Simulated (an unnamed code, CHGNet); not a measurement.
For HgI (I4/mmm, No. 139), the machine-learned potential CHGNet 0.3.0 (trained on PBE and PBE+U data) gives:

| Property | Result |
|---|---|
| lattice constant a | 5.351 Å |
| lattice parameter c | 12.303 Å |

Q: What does HSE06 (PAW; the unnamed code) give for the same quantities?

A: 
- lattice constant a: 5.239 Å (drops by 2.1 %)
- lattice parameter c: 11.737 Å (drops by 4.6 %)

Changes are worked out from the printed values.

Unless a cell is named, each level is at its own relaxed cell (CHGNet 0.3.0 44.03, HSE06 40.27 Å³/atom).

Levels without +SOC leave out spin–orbit coupling, which shifts energies and cells of such heavy elements.

The unnamed code's density-functional and Hartree–Fock values are scalar-relativistic unless marked +SOC, with PAW data made under PBE.
